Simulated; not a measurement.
Reactions of C3H5NO, SMILES `COC#CN`.

Gas-phase electronic energies from the program, PBE0-D4/def2-TZVP geometries. CBS: MP2 limit from def2 TZ/QZ plus the TZ coupled-cluster correction, frozen cores. This one scheme is used for every species. Functionals use def2-TZVPP. Triplets are unrestricted, without spin–orbit coupling. Each species was taken in one conformer, which may not be the lowest.

```tsv
reaction	PBE-D4 (kJ/mol)	CCSD(T)/def2-SVP (kJ/mol)	r2SCAN-D4 (kJ/mol)	CCSD(T)/CBS(def2) (kJ/mol)
`COC#CN` → `NC1CC1=O`	-100	-97	-100	-88
`COC#CN` → `COC=C=N`	-65	-62	-68	-56
`COC#CN` → `C1=NCCO1`	-220	-232	-228	-225
`COC#CN` + H₂ → `C#COC` + NH₃	-74	-81	-83	-96
`COC#CN` → `CC1=C(O)N1`	31	49	37	43
`COC#CN` → `[CH2]` (triplet) + `NC#CO`	401	381	373	393
```

Largest T1 diagnostic: 0.014, for `NC1CC1=O`.

Wall times of runs on species here: PBE0-D4/def2-TZVP vibrational analysis (9 runs), 0.15 s to 3.1 min each. They ran on 2 threads of various AMD EPYC, Arm Neoverse and Intel Xeon processors (where recorded). Some shared hosts; development build.
